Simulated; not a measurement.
Saddle point of C3H9N, singlet (C₃H₉N (CC(C)N) → C₃H₆ (C=CC) + NH₃; bonds formed: N1–H8; bonds broken: N1–C2, C5–H8), PBE0-D4/def2-TZVP structure:

```tsv
atom	x (Å)	y (Å)	z (Å)
N1	-0.3445	-1.2402	0.5786
C2	-0.3568	0.2588	0.0668
C3	0.1402	0.2463	-1.3616
H4	-1.4149	0.5476	0.1064
C5	0.5670	0.8699	1.0500
H6	0.0755	1.3881	1.8740
H7	1.3440	1.4881	0.6025
H8	0.5448	-0.9214	1.1731
H9	-0.2625	-1.9814	-0.1203
H10	-1.1251	-1.4398	1.1997
H11	0.0952	1.2600	-1.7614
H12	1.1855	-0.0743	-1.3902
H13	-0.4485	-0.4019	-2.0175
```

Energies are electronic, without zero-point energy. Barriers and step energies count from the start structure reached by relaxing down the imaginary mode; all methods use the PBE0-D4 structures, on which another method's saddle can fall below an end. Computed with an electronic-structure code (basis: def2-TZVPP, with def2-QZVPP for the basis limit); correlated methods freeze the cores. B3LYP uses VWN-RPA correlation. Extrapolation: Hartree–Fock as exp(−7.88 √X), correlation as X^−2.97.

```tsv
method	barrier (kJ/mol)	step energy (kJ/mol)
SPW92	?	97.6
PBE-D4	275.7	64.6
BLYP-D4	281.0	44.2
r2SCAN-D4	293.7	68.1
B97M-V	303.8	62.9
PBE0-D4	296.9	75.7
B3LYP-D4	?	54.7
r2SCAN0-D4	306.8	76.2
BHLYP-D4	321.5	65.3
CAM-B3LYP-D4	307.4	65.7
wB97X-V	312.0	76.3
wB97M-V	302.3	66.6
B2PLYP	303.3	56.7
PBE-QIDH	309.8	81.1
RPA on PBE	307.4	64.1
HF	?	51.9
MP2	304.2	70.0
CCSD	317.8	64.7
CCSD(T)	307.5	63.6
```

Question: Fill in the withheld barriers. (An estimate is asked for; the value comes from the calculation.)

Answer: Computed: SPW92 262.9; HF 354.6; B3LYP-D4 298.3 kJ/mol. Each is the energy of the saddle less that of the start structure, by the same method.

For comparison, the barrier by CCSD(T) at an estimated basis limit (MP2 extrapolated from triple and quadruple zeta, plus CCSD(T) − MP2 in triple zeta) is 306.3 kJ/mol.

The T1 diagnostic stays at or below 0.013.

For scale, one of the runs: CCSD(T)/def2-TZVPP, 250 basis functions, launched by `dft run in.yaml --threads 4 --pin off --events-out ev --progress --plain --max-ram 9574MiB`. Time: 89 s of wall clock on 4 CPU threads of an Arm Neoverse V2; the host was shared. Peak host memory: 5.6 GiB.
